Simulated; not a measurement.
The C1–C2 bond of C2H4O (SMILES CC=O) is stretched (multiplicity 1, the rest rigid).
Geometry at rest (charge 0, multiplicity 1):
```tsv
atom	x (Å)	y (Å)	z (Å)
C	-1.1504	0.2077	-0.1133
C	0.3187	0.2754	0.1841
O	1.1109	-0.5935	-0.0708
H	-1.4303	1.0464	-0.7576
H	-1.7156	0.3246	0.8160
H	-1.4068	-0.7352	-0.5923
H	0.6557	1.2136	0.6755
```

Frozen-core correlation.

The values were computed with an electronic-structure code (Gaussian basis) for Hartree–Fock, density functionals and correlated methods. Values without a source in brackets are computed.

FIC-MRCISD+Q on CASSCF(2,2)/cc-pVTZ, total energies (hartree):

```tsv
R (Å)	CASSCF	MRCISD	weight c² of the reference
1.500	-152.989891	-153.499296	0.88326
2.626	-152.872524	-153.373355	0.87851
4.801	-152.844754	-153.342939	0.87919
```

Add the Davidson correction (E_MRCISD − E_CASSCF)(1 − c²)/c² and give the energies above the first point at the three levels.


Corrections (hartree): -0.067329, -0.069262, -0.068454. Above the first point (kcal/mol):
- R = 2.626 Å: CASSCF 73.6, MRCISD 79.0, with the correction 77.8
- R = 4.801 Å: CASSCF 91.1, MRCISD 98.1, with the correction 97.4

The program is an electronic-structure code.
